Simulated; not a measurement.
Basis-set extrapolation for C$_{3}$H$_{3}$NO (`C#COC=N`) (PBE0-D4/def2-TZVP geometry, frozen core). Multiplicity 1, RHF reference.

```json
{"": "HF", "def2-TZVPP": "-244.651247", "def2-QZVPP": "-244.661906"}
{"": "MP2 correlation", "def2-TZVPP": "-0.887653", "def2-QZVPP": "-0.950081"}
{"": "CCSD(T) correlation", "def2-TZVPP": "-0.945756", "def2-QZVPP": "not run"}
```

Energies in hartree. Use E(X) = E(∞) + A·exp(−7.88·√X) for Hartree–Fock and E(X) = E(∞) + B·X^(−2.97) for correlation, with X = 3 and 4, and add CCSD(T) minus MP2 of the smaller set to the MP2 limit.

Task: What is the CCSD(T) energy at the basis-set limit?

Result: HF limit: -244.661906 + (-0.010659) × 0.13774 = -244.66337. MP2 limit: -0.950081 + (-0.062428) × 0.74074 = -0.99632. Higher-order term: -0.945756 − (-0.887653) = -0.05810. Total: -245.71779 hartree, 317.1 kJ/mol below CCSD(T)/def2-TZVPP.

Wall times of runs on this molecule (8 atoms): PBE0-D4/def2-TZVPP single point, 2.9 s; PBE0-D4/def2-TZVP vibrational analysis, 1.8 min. They ran on 2 threads of Arm Neoverse V1. The hosts were shared, so the times are rough. The program was a development build.
